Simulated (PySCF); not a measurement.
Identify the unknown among the candidates.

All candidates are C4H8S.

| technique | computed result |
| --- | --- |
| 1H NMR | chemical shifts (computed TMS as zero) by class: 3.29 (1 H), 3.16 (2 H), 3.08 (2 H), 1.06 (3 H) ppm [GIAO PBE0/pcSseg-1] |
| UV, first state | lowest singlet excitation: 4.55 eV (272 nm, f = 0.000) [TDDFT B3LYP/def2-SVPD] |
| UV, strongest line | among the 8 lowest singlet transitions: S7 at 6.87 eV (180 nm, f = 0.031) [TDDFT B3LYP/def2-SVPD] |
| Triplet | lowest triplet excitation (Tamm–Dancoff): 4.12 eV [TDA B3LYP/def2-SVPD] |
| Rotational structure | rotational constants A, B, C: 9.049, 2.935, 2.447 GHz [GFN2-xTB] |
| 13C NMR | chemical shifts (computed TMS as zero) by class: 37.4 (2 C), 35.8 (1 C), 25.3 (1 C) ppm [GIAO PBE0/pcSseg-1] |
| Dipole | 2.14 D [B3LYP/def2-SVPD] |

The electronic properties come from PySCF, for the isolated species, density fitting. Levels stand in brackets. One conformer (not necessarily the lowest) at the GFN2-xTB geometry, without solvent, vibrations or thermal averaging. NMR classes are plain means over equivalent atoms (diastereotopic ones count apart unless rotation or inversion swaps them), as if these changed places fast.

Question: Which candidate is it?
A. `SC1CCC1`
B. `CC[C@H]1CS1`
C. `CC1CSC1`
D. `CCC(C)=S`
E. `CC1(C)CS1`

Answer: C. It is `CC1CSC1`. Numbering: `[CH3:1][CH:2]1[CH2:3][S:4][CH2:5]1`. Its formula, C4H8S, gives 1 degree of unsaturation: 1 ring and 0 π bonds in the structure found. 4 carbons fall into 3 classes; from least to most shielded: ring sp3 carbon bound to sulfur [C3/C5] (37.4 ppm, 2 C), four-membered-ring carbon [C2] (35.8 ppm), methyl carbon [C1] (25.3 ppm). Hydrogen classes from least to most shielded: 1 H on a four-membered-ring carbon, C2 (3.29 ppm), 2 H on 2 like atoms (sp3 carbon bound to sulfur), C3/C5 (3.16 ppm), 2 H on 2 like atoms (sp3 carbon bound to sulfur), C3/C5 (3.08 ppm), 3 H on a methyl carbon, C1 (1.06 ppm). The optimised geometry has point group Cs and is an asymmetric top.

The others, at the same levels:
- `CC1(C)CS1` fails: its computed lowest singlet excitation is 4.72 eV (263 nm, f = 0.000) (against 4.55 eV), lowest triplet excitation (Tamm–Dancoff) is 4.33 eV (against 4.12 eV) and strongest line among the 8 lowest singlet transitions is S7 at 7.23 eV (171 nm, f = 0.097) (against S7 at 6.87 eV).
- `CC[C@H]1CS1` fails: it has 4 carbon classes against 3; its computed 13C shifts are 38.0 (1 C), 36.0 (1 C), 27.5 (1 C), 16.2 (1 C) ppm, 1H shifts are 2.62 (1 H), 2.36 (1 H), 2.34 (1 H), 1.91 (1 H), 1.12 (3 H), 0.74 (1 H) ppm and lowest singlet excitation is 4.80 eV (258 nm, f = 0.000) (against 4.55 eV).
- `CCC(C)=S` fails: it has 4 carbon classes against 3; its computed 13C shifts are 276.5 (1 C), 47.2 (1 C), 44.2 (1 C), 16.3 (1 C) ppm, 1H shifts are 3.08 (3 H), 2.92 (2 H), 1.33 (3 H) ppm and rotational constant A is 4.944 GHz (against 9.049 GHz).
- `SC1CCC1` fails: its computed 13C shifts are 37.4 (1 C), 32.9 (2 C), 17.4 (1 C) ppm, 1H shifts are 3.74 (1 H), 2.40 (2 H), 2.10 (2 H), 2.03 (1 H), 1.98 (1 H), 1.96 (1 H) ppm and rotational constant A is 9.474 GHz (against 9.049 GHz).

Each candidate is one conformer, not necessarily the lowest. Dipoles, sizes and rotational constants follow the conformer. The torsions of the flexible species, by atom-mapped SMILES:
- `[CH3:1][CH2:2][C@H:3]1[CH2:4][S:5]1`: C1–C2–C3–C4 84°
- `[CH3:1][CH2:2][C:3]([CH3:4])=[S:5]`: C1–C2–C3–C4 -176°
- `[SH:1][CH:2]1[CH2:3][CH2:4][CH2:5]1`: H–S1–C2–C3 69°

Timing: 8 timed runs behind this (inputs of 13 atoms) needed 8.7 to 31 s of wall time each (median 16 s), on one thread of various Arm Neoverse processors (where recorded). Of these: PBE0/pcSseg-1 NMR shielding (4 runs), 8.7 to 17 s each; TDDFT B3LYP/def2-SVPD (3 runs), 15 to 31 s each. The times give a sense of scale, and aren't a controlled comparison. Some hosts were shared with other jobs.
